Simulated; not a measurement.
Debugging a geometry optimisation of C5H7F, SMILES CC1C=C(F)C1 (the DFT code, driven from Python).

`run_opt.py`:
```python
"""Relax the C5H7F molecule."""

import dft as az
import numpy as np

CUTOFF_EV = "def2-SVP"
XC = "B3LYP"

GEOMETRY = """
C    -1.63130    0.04900   -0.01200
C    -0.23180   -0.21360    0.52040
C     0.64180   -1.11150   -0.33230
C     1.58080   -0.16900   -0.53100
F     2.74810   -0.16040   -1.19640
C     0.82020    0.88760    0.24340
H    -2.11220    0.85070    0.55810
H    -2.25420   -0.84680    0.08110
H    -1.61990    0.34620   -1.06630
H    -0.27580   -0.49980    1.58030
H     0.55440   -2.14750   -0.64410
H     1.31620    1.27250    1.14150
H     0.46370    1.74250   -0.34250
"""


def main() -> None:
    c5h7f = az.Crystal.molecule()
    for line in GEOMETRY.strip().splitlines():
        symbol, *xyz = line.split()
        c5h7f = c5h7f.atom(symbol, [float(v) for v in xyz])

    job = c5h7f.calculation().basis(CUTOFF_EV).functional(XC)
    symbols = [site.symbol for site in c5h7f.cartesian_sites]
    start = np.array([site.position_ang for site in c5h7f.cartesian_sites], dtype=float)
    def progress(event):
        if event["event"] == "relax_step":
            row = event["data"]
            print(f"step {row['step']:3d}  E = {row['lagrangian_ev']:.6f} eV  largest force component {row['allowed_force_max_ev_ang']:.4f} eV/A")


    report = job.relax(force_tolerance=0.01, max_steps=30).session().plan().execute(on_event=progress).report
    end = np.array(report["positions_ang"])

    for key in ("converged", "free_energy_ev", "reference_energy_ev", "n_frozen", "n_occupied", "n_virtual"):
        print(f"{key:22s} {report[key]}")

    print("final positions (A) and the move of each atom")
    for symbol, xyz, old in zip(symbols, end, start):
        print(f"{symbol:2s} {xyz[0]:10.5f} {xyz[1]:10.5f} {xyz[2]:10.5f}   {np.linalg.norm(xyz - old):7.4f}")


if __name__ == "__main__":
    main()
```

Output of `python run_opt.py`:
```text
Traceback (most recent call last):
  File "run_opt.py", line 53, in <module>
    main()
    ~~~~^^
  File "run_opt.py", line 32, in main
    job = c5h7f.calculation().basis(CUTOFF_EV).functional(XC)
          ~~~~~~~~~~~~~~~~~~~~~~~~~^^^^^^^^^^^
  ...
dft.errors.InputError: .basis: cutoff (an energy: a number in eV, or e.g. 30 * az.Ry) is a number, got 'def2-SVP'
```
(Library frames cut from the traceback.)

Why does it end like this?

The fault: the basis name must go under gaussian=. The cap on steps that the faulty run carried goes too. The change:

```diff
--- before
+++ after
@@ -5,3 +5,3 @@
 
-CUTOFF_EV = "def2-SVP"
+BASIS = "def2-SVP"
 XC = "B3LYP"
@@ -31,3 +31,3 @@
 
-    job = c5h7f.calculation().basis(CUTOFF_EV).functional(XC)
+    job = c5h7f.calculation().basis(gaussian=BASIS).functional(XC)
     symbols = [site.symbol for site in c5h7f.cartesian_sites]
@@ -40,3 +40,3 @@
 
-    report = job.relax(force_tolerance=0.01, max_steps=30).session().plan().execute(on_event=progress).report
+    report = job.relax(force_tolerance=0.01).session().plan().execute(on_event=progress).report
     end = np.array(report["positions_ang"])
```

After the fix:

```console
$ python run_opt.py
step   1  E = -8008.584035 eV  largest force component 0.9024 eV/A
step   2  E = -8008.656361 eV  largest force component 0.4269 eV/A
step   3  E = -8008.669877 eV  largest force component 0.1997 eV/A
step   4  E = -8008.671760 eV  largest force component 0.0378 eV/A
step   5  E = -8008.671968 eV  largest force component 0.0331 eV/A
step   6  E = -8008.672034 eV  largest force component 0.0073 eV/A
converged              True
free_energy_ev         -8008.67225065135
reference_energy_ev    -8008.67225065135
n_frozen               0
n_occupied             [23, 23]
n_virtual              [96, 96]
final positions (A) and the move of each atom
C    -1.64187    0.05375   -0.01262    0.0116
C    -0.23389   -0.22096    0.50329    0.0187
C     0.65409   -1.15010   -0.32696    0.0409
C     1.54611   -0.17455   -0.52910    0.0352
F     2.70599   -0.11624   -1.17295    0.0654
C     0.84349    0.90317    0.24178    0.0281
H    -2.13384    0.84937    0.57120    0.0253
H    -2.27120   -0.84875    0.05759    0.0291
H    -1.62163    0.36567   -1.07001    0.0199
H    -0.26842   -0.50152    1.57140    0.0117
H     0.57586   -2.19663   -0.62313    0.0576
H     1.36614    1.27642    1.13817    0.0502
H     0.47917    1.76028   -0.34848    0.0243
```

What to keep in mind:
- Total energies depend on the basis set; only differences at equal settings carry meaning.
- The end point is the stationary point reached from this start; no frequency run checks that it is a minimum, and the basis set is modest.
- b3lyp holds the VWN-RPA fit, as in Gaussian; the form of ORCA and Turbomole is b3lyp5.
- Timing: 46 s on 1 thread of Arm Neoverse V1, on a shared host, peak memory 0.35 GiB.
